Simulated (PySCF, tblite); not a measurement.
Compound: C₂H₂F₂OS.
Bonds: F1–C2, C2–F3, C2–O4, O4–C5, C5–S6 (double). Hydrogens: H7 on C2; H8 on C5.

Computed with GFN2-xTB (tblite), gas phase: Langevin dynamics at 400 K from the optimised GFN2-xTB geometry, time step 0.5 fs, friction 0.01 fs⁻¹, 2000 steps. Over the second half of the run the saved frames average 359 K.

Frame at 250 fs, instantaneous temperature 350 K:
```
atom  x, y, z in Å
F1     -1.934   -0.983    0.017
C2     -1.015   -0.008   -0.083
F3     -1.263    0.766   -1.161
O4      0.159   -0.684   -0.274
C5      1.231   -0.468    0.545
S6      1.677    0.861    1.186
H7     -0.954    0.626    0.844
H8      1.869   -1.326    0.618
```

Frame at 425 fs, instantaneous temperature 556 K:
```
atom  x, y, z in Å
F1     -2.101   -0.669   -0.071
C2     -0.921   -0.061   -0.471
F3     -1.325    0.503   -1.620
O4      0.040   -0.909   -0.622
C5      1.325   -0.819   -0.186
S6      1.700    0.206    0.936
H7     -0.884    0.738    0.265
H8      2.108   -1.569   -0.552
```

Frame at 625 fs, instantaneous temperature 283 K:
```
atom  x, y, z in Å
F1     -1.807   -0.211    0.018
C2     -0.838    0.131   -0.918
F3     -1.465    0.210   -2.095
O4      0.081   -0.899   -1.089
C5      0.986   -1.284   -0.110
S6      1.240   -0.273    1.127
H7     -0.330    1.024   -0.708
H8      1.512   -2.147   -0.446
```

Frame at 800 fs, instantaneous temperature 319 K:
```
atom  x, y, z in Å
F1     -1.858    0.065    0.360
C2     -0.850    0.081   -0.456
F3     -1.270    0.435   -1.745
O4     -0.230   -1.106   -0.607
C5      0.879   -1.483   -0.018
S6      1.441   -0.766    1.353
H7     -0.155    0.873   -0.123
H8      1.237   -2.254   -0.664
```

Frame at 1000 fs, instantaneous temperature 536 K:
```
atom  x, y, z in Å
F1     -2.303    0.237    0.717
C2     -1.400    0.219   -0.284
F3     -1.964    0.769   -1.353
O4     -0.987   -1.060   -0.579
C5      0.017   -1.662    0.077
S6      0.873   -1.069    1.272
H7     -0.591    0.856   -0.031
H8      0.281   -2.590   -0.426
```

Task: What do single points at PBE0/pcSseg-1 (PySCF, gas phase) give on these frames?

Result: 
```
t (fs)  GFN2-xTB E above start (eV)  DFT E above lowest frame (eV)  HOMO (eV)  LUMO (eV)  dipole (D)
   250                         0.33                           0.22      -7.58      -2.31        1.41
   425                         0.57                           0.73      -7.70      -2.67        2.16
   625                         0.33                           0.25      -7.53      -2.59        1.53
   800                         0.36                           0.26      -7.51      -2.49        1.06
  1000                         0.12                           0.00      -7.50      -2.29        1.34
```

Both levels order the frames alike by energy; measured from each level's lowest frame they differ by 0.28 eV at most. The HOMO–LUMO gap runs from 4.94 to 5.27 eV. These are instantaneous structures, not minima.

Task: And the isotropic GIAO shieldings (ppm) from the same runs?

Result: 
```json
{"atom": "F1", "250 fs": "267.6", "425 fs": "260.5", "625 fs": "250.8", "800 fs": "280.4", "1000 fs": "270.2", "mean": "265.9", "range": "29.6"}
{"atom": "C2", "250 fs": "65.4", "425 fs": "74.1", "625 fs": "61.0", "800 fs": "67.1", "1000 fs": "68.9", "mean": "67.3", "range": "13.1"}
{"atom": "F3", "250 fs": "265.7", "425 fs": "267.0", "625 fs": "295.9", "800 fs": "256.0", "1000 fs": "297.2", "mean": "276.4", "range": "41.2"}
{"atom": "O4", "250 fs": "26.3", "425 fs": "62.9", "625 fs": "-23.0", "800 fs": "8.3", "1000 fs": "27.0", "mean": "20.3", "range": "85.9"}
{"atom": "C5", "250 fs": "-20.4", "425 fs": "-21.5", "625 fs": "-32.0", "800 fs": "-27.0", "1000 fs": "-21.5", "mean": "-24.5", "range": "11.6"}
{"atom": "S6", "250 fs": "-48.8", "425 fs": "-115.6", "625 fs": "-121.6", "800 fs": "-34.4", "1000 fs": "-20.6", "mean": "-68.2", "range": "101.0"}
{"atom": "H7", "250 fs": "24.1", "425 fs": "24.1", "625 fs": "24.8", "800 fs": "24.6", "1000 fs": "25.1", "mean": "24.5", "range": "1.0"}
{"atom": "H8", "250 fs": "22.5", "425 fs": "20.6", "625 fs": "22.7", "800 fs": "23.1", "1000 fs": "22.4", "mean": "22.3", "range": "2.5"}
```

What follows is the cost of the whole dynamics run. The run took 6.7 s on one thread of an Intel Xeon Platinum 8375C at 2.90 GHz, no GPU, on a shared host, and the process peaked at 0.18 GiB of memory.
